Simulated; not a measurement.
Species: germanium atom, Ge (charge 0, triplet).

Quantity: ionisation energy (to the doublet state of charge +1; each state is the SCF solution reached for its spin), in eV. Correlated levels leave the core frozen unless marked. Open shells are spin-unrestricted. Spin-orbit coupling is left out. Frozen are the shells of the preceding noble gas and the d and f shells that filled before the atom's block. No relativistic terms. CBS(X,Y): correlation extrapolated as X^-3; Hartree-Fock from the larger set.

Measured: 7.90 eV (NIST ASD by pymatgen's periodic table); it holds spin-orbit and relativistic effects, which these rows lack, and core correlation, which the frozen-core levels lack.

| level | program | ionisation energy (eV) | error against measurement |
|---|---|---|---|
| HF/def2-SVPD | unnamed code | 7.45 | -0.45 |
| SVWN5/def2-TZVPD | unnamed code | 8.02 | 0.12 |
| B3LYP/def2-TZVPD | unnamed code | 7.88 | -0.02 |
| MP2/def2-QZVPPD | unnamed code | 7.81 | -0.09 |
| RI-MP2/CBS(aug-cc-pVTZ,aug-cc-pVQZ) | unnamed code | 7.83 | -0.07 |
| SCS-MP2/aug-cc-pVQZ | unnamed code | 7.74 | -0.16 |
| CCSD/aug-cc-pVTZ | unnamed code | 7.81 | -0.09 |
| CCSD(T)/def2-SVPD | unnamed code | 7.75 | -0.15 |
| CCSD(T)/aug-cc-pVQZ | unnamed code | 7.86 | -0.04 |
| CCSD(T)/CBS(aug-cc-pVTZ,aug-cc-pVQZ) | unnamed code | 7.87 | -0.03 |

The program is a code for electronic structure.
